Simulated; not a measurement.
A calculation on C (R-3m, No. 166, 8 atoms in the primitive cell; a and c are those of the hexagonal cell, which holds three times as many; start mp-569416; another form than the element's usual one) returned lattice constant a 2.460 Å, lattice parameter c 40.567 Å, equilibrium volume per atom 8.86 Å³/atom.

**Question.** Which level of theory produced these numbers?
A. r²SCAN-D4
B. LDA
C. PBE-D4
D. PBEsol

**Answer.** C, PBE-D4

The others give: LDA 2.445 Å, 40.673 Å, 8.77 Å³/atom; PBEsol 2.459 Å, 44.707 Å, 9.75 Å³/atom; r²SCAN-D4 2.453 Å, 41.046 Å, 8.91 Å³/atom.

Unless a cell is named, each level is at its own relaxed cell (LDA 8.77, PBE-D4 8.86, PBEsol 9.75, r²SCAN-D4 8.91 Å³/atom).

Caveats: the relaxation could not lower the start's symmetry, so the cell can be a saddle point above a distorted one (LDA, PBEsol, r²SCAN-D4, PBE-D4). The program's density-functional and Hartree–Fock values are scalar-relativistic unless marked +SOC, with PAW data made under PBE.

A start named mp-… is a Materials Project structure, which need not be a measured phase.
